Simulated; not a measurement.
One change: `C#CCC(C)=O` becomes `CC(=O)CC=O`.

PBE0-D4/def2-TZVP geometries, multiplicity 1. Each molecule was computed in one conformer, which needn't be the lowest.

| property | `C#CCC(C)=O` |
| --- | --- |
| HOMO–LUMO gap (ωB97M-V/def2-TZVPP) / eV | 11.30 |
| HOMO energy (PBE0/def2-TZVPP) / eV | -7.31 |
| size of the dipole moment (B3LYP/def2-TZVPP) / D | 2.44 |
| LUMO energy (PBE0/def2-TZVPP) / eV | -0.62 |
| size of the dipole moment (PBE/def2-TZVPP) / D | 2.24 |
| HOMO–LUMO gap (B3LYP/def2-TZVPP) / eV | 6.19 |

Question: What does the change do to each property? (Estimate.)

Answer: Computed: 
```tsv
property	`CC(=O)CC=O`	shift
HOMO–LUMO gap (ωB97M-V/def2-TZVPP) / eV	10.83	-0.47
HOMO energy (PBE0/def2-TZVPP) / eV	-7.47	-0.16
size of the dipole moment (B3LYP/def2-TZVPP) / D	2.55	0.11
LUMO energy (PBE0/def2-TZVPP) / eV	-1.29	-0.67
size of the dipole moment (PBE/def2-TZVPP) / D	2.44	0.20
HOMO–LUMO gap (B3LYP/def2-TZVPP) / eV	5.67	-0.52
```

With PBE0 the HOMO falls by 0.16 eV and the LUMO falls by 0.67 eV, so the gap narrows by about 0.51 eV. PBE moves the HOMO by -0.07 eV and ωB97M-V by -0.20 eV. Dipoles are sizes alone; their direction can turn.

B3LYP here is the variant with VWN-RPA as its local correlation; programs differ in this.

Positive LUMOs are unbound, so they and the gaps depend on the basis.

Wall times of runs on species here (12 atoms): PBE0-D4/def2-TZVPP single point (2 runs), 1.6 to 1.9 s each; B97M-V/def2-TZVPP single point (2 runs), 3.8 to 4.2 s each; PBE0-D4/def2-TZVP relaxation (2 runs), 26 to 37 s each; PBE0-D4/def2-TZVP vibrational analysis (2 runs), 97 s to 1.9 min each. They ran on 4 threads of Intel Xeon 6975P-C. The hosts were shared, so the times are rough. The program was a development build.
